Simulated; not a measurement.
Input file for the program: R-RI-MP2/cc-pVQZ on C2H6 (SMILES CC), a point of a torsion scan. Files ending in .json are basis or fitting sets from the Basis Set Exchange.

Input:
```yaml
crystal:
  periodic: [false, false, false]
  atoms:
    - {symbol: C, position_ang: [-0.75715211, 0.08005786, -0.01017889]}
    - {symbol: C, position_ang: [0.76066612, -0.04232810, -0.00357540]}
    - {symbol: H, position_ang: [-1.19113397, -0.55619119, -0.77828774]}
    - {symbol: H, position_ang: [-1.06327905, 1.10746859, -0.18879139]}
    - {symbol: H, position_ang: [-1.16691429, -0.23616522, 0.94731518]}
    - {symbol: H, position_ang: [1.19326025, 0.48830494, -0.84884921]}
    - {symbol: H, position_ang: [1.06663645, -1.08430675, -0.04719407]}
    - {symbol: H, position_ang: [1.17199959, 0.39605849, 0.90379349]}
basis:
  gaussian:
    orbitals: cc-pVQZ
    fitting: {mean_field: def2-universal-JKFIT, correlation: cc-pVQZ-RIFIT.json}
magnetization: {spin_polarized: false}
correlation: {method: mp2, electrons: outside_noble_gas}
scf: {lower_state_search: off}
```

It printed:

```
Functional definition: HF
[...]
these checks for a lower state are left out or cut short: stability, starts, cluster_reference, orbital_swaps, neighbouring_geometries, increment
integrals: 0.24 GiB planned
258 factors; integrals over basis functions are off by at most 3.9e0 eV
mean field: 0.40 GiB planned
mean field evaluation 1: about -2154.8118 eV, gradient 2.9e1 eV
mean field evaluation 2: about -2156.5508 eV, gradient 1.2e1 eV
mean field evaluation 4: about -2156.8954 eV, gradient 2.8e-1 eV
mean field evaluation 8: about -2156.8959 eV, gradient 2.7e-6 eV
mean field -2156.89594178 eV, -79.2644638637 hartree, gradient 2.7e-6 eV, S^2 0.000000; 0 other end points of the search recorded, 0 dependent functions left out
2 core orbitals not correlated
594 factors; their error is unknown
reference -2156.89594178 eV, -79.2644638637 hartree; 7, 7 occupied and 281, 281 virtual orbitals, 594 factors
second order -10.67176506 eV of doubles, -0.00000000 eV of singles
Total energy: -2167.56770683 eV, -79.6566439960 hartree
Checks for a lower state left out: stability, starts, cluster_reference, orbital_swaps, neighbouring_geometries, increment
```

Self-consistency was reached.

Cost: about 2.5 core-seconds (a rough figure).
